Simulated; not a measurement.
Results of LDA (plane waves, PAW) for 1T (CdI2-type) ZrTe₂.

Settings: plane-wave cutoff 520 eV, 18×18×8 k mesh (along the axes of the cell as run), Fermi–Dirac smearing 0.05 eV, scalar-relativistic PAW data made under PBE.

Energies at three volumes about the minimum:

| V (Å³/atom) | E − E_lowest (meV/atom) |
|---|---|
| 27.096 | 1.35 |
| 27.649 | 0.00 |
| 28.202 | 1.18 |

Q: Fit a parabola by hand: where is the minimum, and what is the bulk modulus?

A: Slopes: (0.00 − 1.35)/(27.649 − 27.096) = -2.441 and (1.18 − 0.00)/(28.202 − 27.649) = 2.134 meV/Å³. Curvature E″ = 2 × (2.134 − (-2.441))/(28.202 − 27.096) = 8.273 meV/Å⁶. From the middle of the first interval, the slope vanishes at V0 = 27.3725 − (-2.441)/8.273 = 27.668 Å³/atom. B = V0 E″ = 27.668 × 8.273 meV/Å³ × 0.1602 GPa per meV/Å³ = 36.7 GPa. The full Birch–Murnaghan fit to all volumes gives V0 = 27.652 Å³/atom and B0 = 36.3 GPa.

Shape and atoms are relaxed at each volume.

Note: the relaxation could not lower the start's symmetry, so the cell can be a saddle point above a distorted one; the bulk modulus comes from volumes at which shape and atoms were relaxed.
